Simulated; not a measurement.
# Abstraction of F: C3H5F + C3H6F → C3H5 + C3H6F2

Species: C3H5F (allyl fluoride) `C=CCF`, singlet; C3H6F `C[CH]CF`, doublet; C3H5 `[CH2]C=C`, doublet; C3H6F2 `CC(F)CF`, singlet. A radical takes F: the energy is the difference in strength between two C–F bonds in different surroundings.

Shapes, held fixed at every level: PBE0-D4/def2-TZVP. Flexible molecules stand in one conformer, not always the lowest. Programs: an electronic-structure code. Electronic energies: no zero-point or thermal term.

```
              level                    kind  ΔE (kJ/mol) core time (sum over the molecules)
      HF/def2-TZVPP            Hartree–Fock        -82.0                                  –
  PBE-D4/def2-TZVPP                     GGA        -66.4                               19 s
B3LYP-D4/def2-TZVPP           global hybrid        -68.3                               28 s
 PBE0-D4/def2-TZVPP           global hybrid        -68.2                               22 s
 wB97M-V/def2-TZVPP  range-separated hybrid        -68.5                               72 s
 wB97X-V/def2-TZVPP  range-separated hybrid        -68.7                               56 s
  B2PLYP/def2-TZVPP           double hybrid        -65.7                               35 s
```

B2PLYP/def2-TZVPP gives ΔE = -65.7 kJ/mol; the levels span -82.0 to -65.7. The median of the levels is -68.3. No measured value is set beside it here. Spin contamination: C3H5 (⟨S²⟩ up to 0.95). Open shells run unrestricted unless RO is named. Core time is wall time times threads, on shared x86 and Arm servers, and rough.

Timing: 32 timed runs behind this (inputs of 8 to 11 atoms) took 1.2 s to 1.8 min of wall time each (median 3.6 s), on 1 to 4 threads of AMD EPYC 9R45 (Zen 5), where recorded. Of these: PBE-D4/def2-TZVPP single point (4 runs), 1.2 to 2.4 s each on 2 to 4 threads; PBE0-D4/def2-TZVP vibrational analysis (3 runs), 46 to 93 s each on 2 to 4 threads. The times give a sense of scale, and aren't a controlled comparison. Some hosts were shared with other jobs. The program was a development build.
